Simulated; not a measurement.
The input, for the program:

```yaml
crystal:
  periodic: [false, false, false]
  atoms:
    - {symbol: Si, position_ang: [0.000000, -0.066010, 1.277710]}
    - {symbol: Al, position_ang: [0.000000, 0.014356, -1.367591]}
    - {symbol: H, position_ang: [0.000000, 1.455013, 1.006599]}
basis:
  gaussian: {orbitals: def2-SVPD}
magnetization: {spin_polarized: true, initial_magnetization: 0}
correlation: {method: bccd, electrons: outside_noble_gas}
accuracy: high
output: {forces: true}
```

```sh
$ dft run in.yaml --threads 1 --pin off --events-out ev --progress --plain --max-ram 2393MiB
```

(1) Roughly how long does this take on 1 thread of AMD EPYC 7B13, shared host, and how much host memory?

```
987 factors; integrals over basis functions are off by at most 4.0e-9 eV
mean field evaluation 1: about -14450.9510 eV, gradient 8.4e0 eV
mean field evaluation 2: about -14450.9699 eV, gradient 8.4e0 eV
mean field evaluation 4: about -14452.1982 eV, gradient 1.0e0 eV
mean field evaluation 8: about -14452.2273 eV, gradient 1.4e-2 eV
mean field evaluation 16: about -14452.2273 eV, gradient 9.3e-3 eV
mean field evaluation 32: about -14452.4531 eV, gradient 1.5e0 eV
mean field evaluation 64: about -14454.0887 eV, gradient 1.8e-1 eV
mean field evaluation 96: about -14452.2272 eV, gradient 3.3e-2 eV
mean field evaluation 128: about -14450.7235 eV, gradient 8.2e0 eV
mean field evaluation 160: about -14453.4498 eV, gradient 5.4e-3 eV
...
cycle  35  -4.05355583 eV  change    1.6e-8 eV  update   5.8e-8
cycle  36  -4.05355582 eV  change    1.2e-8 eV  update   3.4e-8
cycle  37  -4.05355581 eV  change    9.4e-9 eV  update   2.3e-8
cycle  38  -4.05355580 eV  change    6.3e-9 eV  update   1.6e-8
cycle  39  -4.05355580 eV  change    1.1e-9 eV  update   9.6e-9
cycle  40  -4.05355580 eV  change  -1.4e-10 eV  update   5.5e-9
cycle  41  -4.05355580 eV  change  -6.3e-10 eV  update   3.1e-9
cycle  42  -4.05355580 eV  change  -6.9e-10 eV  update   1.7e-9
cycle  43  -4.05355580 eV  change  -2.9e-10 eV  update  9.5e-10
cycle  44  -4.05355580 eV  change  -1.6e-10 eV  update  6.2e-10
WARN: the results are in doubt because among natural orbitals full CI differs from the method by +0.180 eV
the calculation of the forces begins
Total energy: -14458.14953991 eV, -531.3271955060 hartree
Atom 0 at     0.000000    -0.066010     1.277710 Å, force    -0.000000     0.012344    -0.675874 eV/Å
Atom 1 at     0.000000     0.014356    -1.367591 Å, force     0.000000    -0.031450     0.659425 eV/Å
Atom 2 at     0.000000     1.455013     1.006599 Å, force     0.000000     0.019106     0.016449 eV/Å
Dipole moment:     0.000000    -0.046362    -0.362841 e Å
In doubt: among natural orbitals full CI differs from the method by +0.180 eV
```

Forces (eV/Å):
```
Si   0.000  0.012 -0.676
Al   0.000 -0.031  0.659
H    0.000  0.019  0.016
```

Results:

(1) 40 s wall and 0.38 GiB.
